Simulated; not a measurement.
# C4H2N2: the cost of one run

Program: an electronic-structure code. Level of theory: the levels named in each step. These are calculated values, not measurements.

## 1. Starting point

Bond lengths: N1–C2 1.146 Å, C2–C3 1.409 Å, C3–C4 1.340 Å, C4–C5 1.409 Å, C5–N6 1.146 Å, C3–H7 1.082 Å, C4–H8 1.082 Å. Angles: N1–C2–C3 178.7°, C2–C3–C4 123.0°, C2–C3–H7 115.6°, C4–C3–H7 121.4°, C3–C4–C5 123.0°, C3–C4–H8 121.4°, C5–C4–H8 115.6°, C4–C5–N6 178.7°.

As a file:

```xyz
8

N     2.0212    1.1074    0.2938
C     1.4309    0.1492    0.0780
C     0.7327   -1.0454   -0.1890
C    -0.6046   -1.1132   -0.2464
C    -1.4400    0.0041   -0.0470
N    -2.1401    0.8975    0.1106
H     1.3482   -1.9215   -0.3463
H    -1.1129   -2.0458   -0.4540
```

## 2. A rough first relaxation, PBE-D4/def2-SVP

This run stands in another session on the same molecule. It ended at:

```xyz
8

N     2.1220    1.1177    0.2989
C     1.4800    0.1581    0.0818
C     0.7429   -1.0309   -0.1851
C    -0.6165   -1.0995   -0.2446
C    -1.4899    0.0082   -0.0483
N    -2.2415    0.8974    0.1076
H     1.3317   -1.9480   -0.3523
H    -1.0933   -2.0705   -0.4583
```

## 3. Relaxation, B2PLYP/def2-TZVPP

The input, input.yaml:

```yaml
crystal:
  periodic: [false, false, false]
  atoms:
    - { symbol: "N", position_ang: [2.1219981, 1.11765078, 0.2988668] }
    - { symbol: C, position_ang: [1.48003336, 0.15808866, 0.08184665] }
    - { symbol: C, position_ang: [0.74290275, -1.03086726, -0.18513411] }
    - { symbol: C, position_ang: [-0.61653299, -1.09952328, -0.24458891] }
    - { symbol: C, position_ang: [-1.48989992, 0.00816147, -0.04831901] }
    - { symbol: "N", position_ang: [-2.24153225, 0.89738675, 0.10757574] }
    - { symbol: H, position_ang: [1.33167829, -1.94800983, -0.35225418] }
    - { symbol: H, position_ang: [-1.09329733, -2.07048729, -0.45826299] }
basis:
  gaussian: { orbitals: def2-TZVPP }
hamiltonian:
  xc: { name: B2PLYP }
relax:
  f_tol: 0.002
  max_steps: 150
```

On the command line:

```sh
dft run input.yaml --threads 4 --pin off --max-ram 10240MiB --backend cpu --events-out ev --progress --plain --runs-dir out
```

Q: Estimate wall time and peak memory on 4 threads of Arm Neoverse N1, shared host.

About 2.5 min, with a peak of 0.76 GiB.
